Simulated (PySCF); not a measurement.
Work out the structure from these simulated measurements.

Formula: C5H12O.

| Item | Value |
| --- | --- |
| 13C NMR | chemical shifts (computed TMS as zero) by class: 70.7 (1 C), 41.4 (1 C), 30.8 (2 C), 9.9 (1 C) ppm [GIAO B3LYP/pcSseg-1] |
| 1H NMR | chemical shifts (computed TMS as zero) by class: 1.17 (2 H), 1.13 (6 H), 1.10 (3 H), -0.88 (1 H) ppm [GIAO B3LYP/pcSseg-1] |
| NMR, other nuclei | isotropic shieldings of nuclei other than C and H, by class: 246 (1 O) ppm [GIAO B3LYP/pcSseg-1] |
| Rotational structure | rotational constants A, B, C: 4.566, 2.619, 2.545 GHz [PBE0-D3(BJ)/def2-SVP] |
| Dipole | 1.49 D [B3LYP/pcSseg-1] |
| Couplings | largest of the computed one-bond spin–spin couplings (means over like bonds): 13C–1H +132.7 (×3), 13C–1H +132.4 (×6), 13C–1H +128.2 (×2), 17O–1H -69.4, 13C–13C +40.9 (×2), 13C–13C +38.5, 13C–13C +37.7, 17O–13C +20.1 Hz [B3LYP/pcJ-1, spin–dipole term left out] |

Gas-phase values; electronic properties from PySCF, density fitting. Levels stand in brackets. The structure is a single PBE0-D3(BJ)/def2-SVP conformer in the gas phase; no vibrational or solvent corrections. NMR values are class means; diastereotopic atoms form classes of their own.

Task: What is the compound? Reason from the data.

Result: Numbering: `[CH3:1][CH2:2][C:3]([CH3:4])([CH3:5])[OH:6]`. Its formula, C5H12O, gives 0 degrees of unsaturation, so no ring and no π bond. 5 carbons fall into 4 classes; from least to most shielded: carbinol carbon (C–OH) [C3] (70.7 ppm), chain CH2 carbon [C2] (41.4 ppm), methyl carbon [C4/C5] (30.8 ppm, 2 C, up to 10.5 ppm apart in this geometry), methyl carbon [C1] (9.9 ppm). Hydrogen classes from least to most shielded: 2 H on a chain CH2 carbon, C2 (1.17 ppm), 6 H on 2 methyl carbons, C4/C5 (1.13 ppm, a mean of values up to 1.0 ppm apart in this geometry), 3 H on a methyl carbon, C1 (1.10 ppm, a mean of values up to 0.7 ppm apart in this geometry), 1 H on an alcohol oxygen, O6 (-0.88 ppm). The other shieldings belong to: 246 ppm, alcohol oxygen [O6]. The couplings run between: +132.7 Hz, methyl carbon [C1] and its hydrogen (with 2 like pairs); +132.4 Hz, methyl carbon [C4] and its hydrogen (with 5 like pairs); +128.2 Hz, chain CH2 carbon [C2] and its hydrogen (with 1 like pair); -69.4 Hz, alcohol oxygen [O6] and its hydrogen; +40.9 Hz, carbinol carbon (C–OH) [C3] and methyl carbon [C4] (with 1 like pair); +38.5 Hz, methyl carbon [C1] and chain CH2 carbon [C2]; +37.7 Hz, chain CH2 carbon [C2] and carbinol carbon (C–OH) [C3]; +20.1 Hz, alcohol oxygen [O6] and carbinol carbon (C–OH) [C3]. The optimised geometry has point group C1 and is an asymmetric top. Structure: tert-pentyl-alcohol (`OC(C)(C)CC`). Computed isomers that give other values at the same levels: `CC(C)[C@H](C)O` (smallest rotational constant: 2.304 GHz; this holds for the one conformer computed); `CCC(O)CC` (rotational constant A: 7.412 GHz; this holds for the one conformer computed); `CCC[C@@H](C)O` (13C chemical shifts (computed TMS as zero) by class: 71.7 (1 C), 44.9 (1 C), 28.8 (1 C), 24.7 (1 C), 17.1 (1 C) ppm). The assignments are read from this structure; whether some other isomer fits the data as well wasn't checked.

The values belong to the conformer `[CH3:1][CH2:2][C:3]([CH3:4])([CH3:5])[OH:6]`: C1–C2–C3–C4 -177°, H–O6–C3–C2 -63°.

Wall-clock times with 18 atoms in the input: B3LYP/pcSseg-1 NMR shielding (2 runs), 13 to 32 s each; PBE0-D3(BJ)/def2-SVP geometry optimisation (3 runs), 64 s to 2 min each; B3LYP/pcJ-1 indirect spin-spin coupling, 1.8 min. They ran on one thread of Arm Neoverse N1 (where recorded). This isn't a like-for-like benchmark. Some hosts were shared with other jobs, which can slow a run.
